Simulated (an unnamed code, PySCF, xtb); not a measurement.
Dimer: HCl (SMILES Cl) (first 2 atoms) with H2S (SMILES S); geometry from B3LYP-D3(BJ)/def2-TZVP, rigid monomers moved along the line of their centres of mass till H2···S3 is 3.34 Å.
(charge 0, multiplicity 1):
```xyz
5

Cl     0.5536     0.1862    -0.6266
H      0.4726     0.3489     0.6605
S      0.2065     0.4776     3.9901
H     -0.9247    -0.2467     3.9672
H      0.9765    -0.6138     4.1334
```

Interaction energies are E(AB) − E(A) − E(B) at the monomers' geometry in the complex; basis-set methods are counterpoise corrected.

Correlated levels freeze the cores. CBS(a, b) extrapolates the correlation energy as X⁻³ and adds the Hartree–Fock energy of set b.

Programs: unnamed code; PySCF for the dispersion terms; xtb for the GFN methods. Values without a source in brackets are computed.

```json
[
 {"level": "GFN-FF", "interaction energy (kcal/mol)": "-1.55"},
 {"level": "GFN1-xTB", "interaction energy (kcal/mol)": "-1.20"},
 {"level": "r2SCAN/def2-TZVPPD", "interaction energy (kcal/mol)": "-1.73"},
 {"level": "r2SCAN-D3(BJ)/def2-TZVPPD", "interaction energy (kcal/mol)": "-1.92"},
 {"level": "PBE0-D4/def2-TZVPPD", "interaction energy (kcal/mol)": "-2.04"},
 {"level": "MP2/aug-cc-pV(T+d)Z", "interaction energy (kcal/mol)": "-1.89"},
 {"level": "MP2/CBS(aug-cc-pV(T+d)Z, aug-cc-pV(Q+d)Z)", "interaction energy (kcal/mol)": "-1.94"},
 {"level": "SCS-MP2/aug-cc-pV(T+d)Z", "interaction energy (kcal/mol)": "-1.70"},
 {"level": "MP2/CBS(aug-cc-pV(T+d)Z, aug-cc-pV(Q+d)Z) + ΔCCSD(T)/aug-cc-pV(T+d)Z", "interaction energy (kcal/mol)": "[?]"}
]
```

Some entries are withheld; supply them.


- MP2/CBS(aug-cc-pV(T+d)Z, aug-cc-pV(Q+d)Z) + ΔCCSD(T)/aug-cc-pV(T+d)Z, interaction energy (kcal/mol): -1.82
